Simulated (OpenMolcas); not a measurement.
# A workflow on OH (SMILES [OH])

Aim: the energy (UHF/3-21G), then the energy (CASSCF(3,3)/3-21G), then a single-point energy (CASPT2(3,3)/3-21G), then a single-point energy (SC-NEVPT2(3,3)/3-21G), then the energy (MRCI(3,3)/3-21G) of OH. 

The calculation is run with OpenMolcas 26.06.

### 1 Starting point

The species is OH (2 atoms), meant as a doublet with charge 0. As SMILES, `[OH]`. The O1–H2 distance was set to 1.216 Å, away from the relaxed value.

Bond lengths: O1–H2 1.216 Å.

### 2 A single-point energy at UHF/3-21G (run 1)

struct.xyz reads:

```xyz
2

O      0.623787    -0.199714     0.321808
H     -0.415880     0.133150    -0.214550
```

step1.inp reads:

```
>>> EXPORT MOLCAS_PRINT=2

&GATEWAY
 BasLib=$CurrDir
 Coord=struct.xyz
 Basis=3-21G
 Group=NoSym

&SEWARD

&SCF
 UHF
 Spin=2
 Scramble=0.25
 PrOrbitals=1 1
```

The basis set 3-21G is read from a file made from the Basis Set Exchange's data (not shown).

Started as:

```bash
$ export MOLCAS_MEM=1860
$ pymolcas step1.inp > step1.log
```

The program printed (excerpt; [...] marks lines left out):

```text
--- Start Module: gateway ---
[...]
--- Stop Module: gateway /rc=_RC_ALL_IS_WELL_ ---
--- Start Module: seward ---
[...]
      Basis functions           11
--- Stop Module: seward /rc=_RC_ALL_IS_WELL_ ---
--- Start Module: scf ---
[...]
       Convergence after  15 Iterations
[...]
::    Total SCF energy                                -74.9427840268
[...]
      Total spin, S                                     0.5215424510
[...]
      Total electronic charge=    9.000000
      Total            charge=   -0.000000
[...]
      Dipole Moment (debye):
      Origin of the operator (angstrom)=    0.5622   -0.1800    0.2900
                   X= -1.5632E+00               Y=  5.0047E-01               Z= -8.0642E-01           Total=  1.8287E+00
      Quadrupole Moment (debye*angstrom):
[...]
--- Stop Module: scf /rc=_RC_ALL_IS_WELL_ ---
[...]
```

It took 2 s on 1 thread of Arm Neoverse V1, shared host; peak memory 0.37 GiB.

### 3 The energy at CASSCF(3,3)/3-21G (run 2)

struct.xyz is that of step 2.

step2.input reads:

```
&gateway
 baslib
 $CurrDir
 coord
 struct.xyz
 basis
 3-21G
 group
 NoSym

&seward

&rasscf
 fileorb
 $CurrDir/step1.UnaOrb
 spin
 2
 nactel
 3 0 0
 inactive
 3
 ras2
 3
 orblisting
 Nothing
 orbappear
 Compact
```

The basis set 3-21G is read from a file made from the Basis Set Exchange's data (not shown).

Started as:

```bash
$ export MOLCAS_MEM=1860
$ pymolcas step2.input > step2.log
```

The program printed (excerpt; [...] marks lines left out):

```text
--- Start Module: gateway ---
[...]
--- Stop Module: gateway /rc=_RC_ALL_IS_WELL_ ---
--- Start Module: seward ---
[...]
      Basis functions           11
--- Stop Module: seward /rc=_RC_ALL_IS_WELL_ ---
--- Start Module: rasscf ---
[...]
      Number of active orbitals                  3
[...]
      Spin quantum number                      0.5
[...]
      Active orbitals                            3
[...]
      Number of CSFs                             8
[...]
      Number of root(s) required                 1
[...]
      Convergence after  9 iterations
[...]
      printout of CI-coefficients larger than  0.05 for root  1
      energy=     -74.979193
      conf/sym  111     Coeff  Weight
             1  2u0  -0.98081 0.96199
             4  udu  -0.06405 0.00410
             8  0u2  -0.18038 0.03254
      Natural orbitals and occupation numbers for root  1
      sym 1:   1.929457   1.000000   0.070543
      ************************************************************************************************************************
      *                                                    Final results                                                     *
[...]
::    RASSCF root number  1 Total energy:    -74.97919258
[...]
      Total electronic charge=    9.000000
      Total            charge=   -0.000000
[...]
      Dipole Moment (debye):
      Origin of the operator (angstrom)=    0.5622   -0.1800    0.2900
                   X= -1.3313E+00               Y=  4.2624E-01               Z= -6.8682E-01           Total=  1.5575E+00
      Quadrupole Moment (debye*angstrom):
[...]
--- Stop Module: rasscf /rc=_RC_ALL_IS_WELL_ ---
[...]
```

Run time: 2 s. Hardware: 1 thread of Arm Neoverse V1, shared host; peak memory 0.37 GiB.

### 4 The energy at CASPT2(3,3)/3-21G (run 3)

struct.xyz is that of step 3.

step3.inp reads:

```
* HO CASPT2
>>> EXPORT MOLCAS_PRINT=2

&GATEWAY
  BasLib=$CurrDir
  Coord=struct.xyz
  Basis=3-21G
  Group=NoSym

&SEWARD

&RASSCF
  FileOrb=$CurrDir/step2.RasOrb
  Spin=2
  Nactel=3 0 0
  Inactive=3
  Ras2=3
  OrbListing=Nothing
  OrbAppear=Compact

&CASPT2
  Imaginary=0.1
  Frozen=1
```

The basis set 3-21G is read from a file made from the Basis Set Exchange's data (not shown).

Started as:

```bash
$ export MOLCAS_MEM=1860
$ pymolcas step3.inp > step3.log
```

The program printed (excerpt; [...] marks lines left out):

```text
--- Start Module: gateway ---
[...]
--- Stop Module: gateway /rc=_RC_ALL_IS_WELL_ ---
[...]
      Basis functions           11
[...]
--- Start Module: rasscf ---
[...]
      Number of active orbitals                  3
[...]
      Spin quantum number                      0.5
[...]
      Active orbitals                            3
[...]
      Number of CSFs                             8
[...]
      Number of root(s) required                 1
[...]
      Convergence after  4 iterations
[...]
      printout of CI-coefficients larger than  0.05 for root  1
      energy=     -74.979193
      conf/sym  111     Coeff  Weight
             1  2u0  -0.98081 0.96199
             4  udu  -0.06405 0.00410
             8  0u2  -0.18038 0.03254
      Natural orbitals and occupation numbers for root  1
      sym 1:   1.929457   1.000000   0.070543
      ************************************************************************************************************************
      *                                                    Final results                                                     *
[...]
::    RASSCF root number  1 Total energy:    -74.97919258
[...]
      Total electronic charge=    9.000000
      Total            charge=   -0.000000
[...]
      Dipole Moment (debye):
      Origin of the operator (angstrom)=    0.5622   -0.1800    0.2900
                   X= -1.3313E+00               Y=  4.2623E-01               Z= -6.8680E-01           Total=  1.5575E+00
      Quadrupole Moment (debye*angstrom):
[...]
--- Stop Module: rasscf /rc=_RC_ALL_IS_WELL_ ---
--- Start Module: caspt2 ---
[...]
 ###    WARNING: User changed nr of frozen orbitals.                         ###
 ###############################################################################
[...]
      E2 (Variational):          -0.0637488125
      Total energy:             -75.0429413882
[...]
      Reference weight:           0.98621
[...]
::    CASPT2 Root  1     Total energy:    -75.04294139
[...]
--- Stop Module: caspt2 /rc=_RC_ALL_IS_WELL_ ---
[...]
```

It took 2 s on 1 thread of Arm Neoverse V1, shared host; peak memory 0.37 GiB.

### 5 The energy at SC-NEVPT2(3,3)/3-21G (run 4)

struct.xyz is that of step 4.

step4.inp reads:

```
* HO NEVPT2
&gateway
baslib = $CurrDir
coord = struct.xyz
basis = 3-21G
group = NoSym
&seward
&rasscf
fileorb = $CurrDir/step2.RasOrb
spin = 2
nactel = 3 0 0
inactive = 3
ras2 = 3
orblisting = Nothing
orbappear = Compact
&caspt2
sc-nevpt2
frozen = 1
```

The basis set 3-21G is read from a file made from the Basis Set Exchange's data (not shown).

Started as:

```bash
$ export MOLCAS_MEM=1860
$ pymolcas step4.inp > step4.log
```

The program printed (excerpt; [...] marks lines left out):

```text
--- Start Module: gateway ---
[...]
--- Stop Module: gateway /rc=_RC_ALL_IS_WELL_ ---
[...]
      Basis functions           11
[...]
--- Start Module: rasscf ---
[...]
      Number of active orbitals                  3
[...]
      Spin quantum number                      0.5
[...]
      Active orbitals                            3
[...]
      Number of CSFs                             8
[...]
      Number of root(s) required                 1
[...]
      Convergence after  4 iterations
[...]
      printout of CI-coefficients larger than  0.05 for root  1
      energy=     -74.979193
      conf/sym  111     Coeff  Weight
             1  2u0  -0.98081 0.96199
             4  udu  -0.06405 0.00410
             8  0u2  -0.18038 0.03254
      Natural orbitals and occupation numbers for root  1
      sym 1:   1.929457   1.000000   0.070543
      ************************************************************************************************************************
      *                                                    Final results                                                     *
[...]
::    RASSCF root number  1 Total energy:    -74.97919258
[...]
      Total electronic charge=    9.000000
      Total            charge=   -0.000000
[...]
      Dipole Moment (debye):
      Origin of the operator (angstrom)=    0.5622   -0.1800    0.2900
                   X= -1.3313E+00               Y=  4.2623E-01               Z= -6.8680E-01           Total=  1.5575E+00
      Quadrupole Moment (debye*angstrom):
[...]
--- Stop Module: rasscf /rc=_RC_ALL_IS_WELL_ ---
--- Start Module: caspt2 ---
[...]
 ###    WARNING: User changed nr of frozen orbitals.                         ###
 ###############################################################################
[...]
      E2 (Variational):          -0.0639048921
[...]
      E2 (Variational):          -0.0637719911
      Total energy:             -75.0429645668
[...]
      Reference weight:           0.98613
[...]
::    SC-NEVPT2 Root  1     Total energy:    -75.04296457
[...]
--- Stop Module: caspt2 /rc=_RC_ALL_IS_WELL_ ---
[...]
```

Run time: 1.8 s. Hardware: 1 thread of Arm Neoverse V1, shared host; peak memory 0.37 GiB.

### 6 A single-point energy at MRCI(3,3)/3-21G (run 5)

struct.xyz is that of step 5.

step5.inp reads:

```
&GATEWAY
 BasLib
 $CurrDir
 Coord
 struct.xyz
 Basis
 3-21G
 Group
 NoSym

&SEWARD

&RASSCF
 FileOrb
 $CurrDir/step2.RasOrb
 Spin
 2
 Nactel
 3 0 0
 Inactive
 3
 Ras2
 3
 OrbListing
 Nothing
 OrbAppear
 Compact

&MOTRA
 LumOrb
 Frozen
 1

&GUGA
 Electrons
 7
 Spin
 2
 Inactive
 2
 Active
 3
 CIAll
 1

&MRCI
 SDCI
```

The basis set 3-21G is read from a file made from the Basis Set Exchange's data (not shown).

Started as:

```bash
$ export MOLCAS_MEM=1860
$ pymolcas step5.inp > step5.log
```

The program printed (excerpt; [...] marks lines left out):

```text
--- Start Module: gateway ---
[...]
--- Stop Module: gateway /rc=_RC_ALL_IS_WELL_ ---
[...]
      Basis functions           11
[...]
      Number of active orbitals                  3
[...]
      Spin quantum number                      0.5
[...]
      Active orbitals                            3
[...]
      Number of CSFs                             8
[...]
      Number of root(s) required                 1
[...]
      Convergence after  4 iterations
[...]
      printout of CI-coefficients larger than  0.05 for root  1
      energy=     -74.979193
      conf/sym  111     Coeff  Weight
             1  2u0  -0.98081 0.96199
             4  udu  -0.06405 0.00410
             8  0u2  -0.18038 0.03254
      Natural orbitals and occupation numbers for root  1
      sym 1:   1.929457   1.000000   0.070543
      ************************************************************************************************************************
      *                                                    Final results                                                     *
[...]
::    RASSCF root number  1 Total energy:    -74.97919258
[...]
      Dipole Moment (debye):
      Origin of the operator (angstrom)=    0.5622   -0.1800    0.2900
                   X= -1.3313E+00               Y=  4.2623E-01               Z= -6.8680E-01           Total=  1.5575E+00
      Quadrupole Moment (debye*angstrom):
[...]
      *** WARNING: Default frozen orbitals is overwritten by user input.
      *** Default values:   1
[...]
--- Start Module: guga ---
[...]
--- Stop Module: guga /rc=_RC_ALL_IS_WELL_ ---
--- Start Module: mrci ---
[...]
       (But an ACPF correction will be computed)
       USE THE DEFAULT ACPF G-VALUE GFAC=  0.28571428571428570
[...]
                      CI ENERGY:   -75.04754884
[...]
                ACPF CORRECTION:    -0.00080515
[...]
      Total electronic charge=    9.000000
      Total            charge=   -0.000000
[...]
     ACPF CORRECTION:     -0.00080515
[...]
  CI State   1     Total energy:    -75.04754884     QDav:     -0.00113255     QACPF:     -0.00080515
[...]
--- Stop Module: mrci /rc=_RC_ALL_IS_WELL_ ---
[...]
```

It took 2.1 s on 1 thread of Arm Neoverse V1, shared host; peak memory 0.37 GiB.

### 7 Summary of results

| quantity | value |
| --- | --- |
| run 1, UHF/3-21G: total energy | -74.94278 Eh |
| run 1, UHF/3-21G: dipole moment | 1.83 D |
| run 1, UHF/3-21G: HOMO energy (highest over α and β) | -13.08 eV |
| run 1, UHF/3-21G: LUMO energy (lowest over α and β) | 4.91 eV |
| run 1, UHF/3-21G: ⟨S²⟩ | 0.794 |
| run 2, CASSCF(3,3)/3-21G: total energy | -74.97919 Eh |
| run 2, CASSCF(3,3)/3-21G: dipole moment (CASSCF density) | 1.56 D |
| run 3, CASPT2(3,3)/3-21G: total energy | -75.04294 Eh |
| run 3, CASPT2(3,3)/3-21G: dipole moment (CASSCF density) | 1.56 D |
| run 4, SC-NEVPT2(3,3)/3-21G: total energy | -75.04296 Eh |
| run 4, SC-NEVPT2(3,3)/3-21G: dipole moment (CASSCF density) | 1.56 D |
| run 5, MRCI(3,3)/3-21G: total energy | -75.04755 Eh |
| run 5, MRCI(3,3)/3-21G: dipole moment (CASSCF density) | 1.56 D |
